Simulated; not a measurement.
A run for the program: R-CCSD(T)/aug-cc-pVDZ on HF (SMILES F) with ghost functions, monomers drawn apart or pushed together.

Input:
```yaml
crystal:
  periodic: [false, false, false]
  atoms:
    - {symbol: F, position_ang: [-0.15283945, -0.36094559, 3.20683509]}
    - {symbol: H, position_ang: [-0.00767798, -0.13914262, 2.31348198]}
basis:
  gaussian:
    orbitals: aug-cc-pVDZ
    ghost_atoms:
      - {symbol: F, position_ang: [-0.00194010, -0.04565024, 0.24123662]}
      - {symbol: H, position_ang: [-0.53058077, -0.70195368, -0.14684528]}
magnetization: {spin_polarized: false}
correlation: {method: ccsd_t, electrons: outside_noble_gas}
scf: {lower_state_search: off}
```

The log:

```
WARN dft: RAYON_NUM_THREADS=2 ignored (pool sized by the plan → 2); use --threads N
Functional definition: HF
these checks for a lower state are left out or cut short: stability, starts, cluster_reference, orbital_swaps, neighbouring_geometries, increment
integrals: 0.03 GiB planned
504 factors; integrals over basis functions are off by at most 1.1e-3 eV
mean field: 0.07 GiB planned
mean field evaluation 1: about -2721.0560 eV, gradient 2.4e1 eV
mean field evaluation 2: about -2721.0559 eV, gradient 2.4e1 eV
mean field evaluation 4: about -2722.0243 eV, gradient 1.2e0 eV
mean field evaluation 8: about -2722.0290 eV, gradient 5.1e-5 eV
mean field -2722.02895003 eV, -100.0327188560 hartree, gradient 1.1e-6 eV, S^2 0.000000; 0 other end points of the search recorded, 0 dependent functions left out
1 core orbitals not correlated
reference -2722.02895003 eV, -100.0327188560 hartree; 4, 4 occupied and 59, 59 virtual orbitals, 504 factors
second order -6.07771800 eV of doubles, -0.00000000 eV of singles
coupled cluster: 0.12 GiB planned
cycle   1  -6.04008800 eV  change    3.8e-2 eV  update   5.2e-2
cycle   2  -6.14956294 eV  change   -1.1e-1 eV  update   1.3e-2
cycle   3  -6.17951150 eV  change   -3.0e-2 eV  update   6.5e-3
cycle   4  -6.17683153 eV  change    2.7e-3 eV  update   8.7e-4
cycle   5  -6.17629749 eV  change    5.3e-4 eV  update   3.0e-4
cycle   6  -6.17638675 eV  change   -8.9e-5 eV  update   7.3e-5
cycle   7  -6.17638210 eV  change    4.7e-6 eV  update   2.4e-5
cycle   8  -6.17636965 eV  change    1.2e-5 eV  update   7.2e-6
cycle   9  -6.17636755 eV  change    2.1e-6 eV  update   2.0e-6
perturbative correction -0.11586017 eV, -0.0042577826 hartree
Total energy: -2728.32117774 eV, -100.2639539596 hartree
Checks for a lower state left out: stability, starts, cluster_reference, orbital_swaps, neighbouring_geometries, increment
```

Self-consistency was reached.

Cost: roughly 0.8 core-seconds.
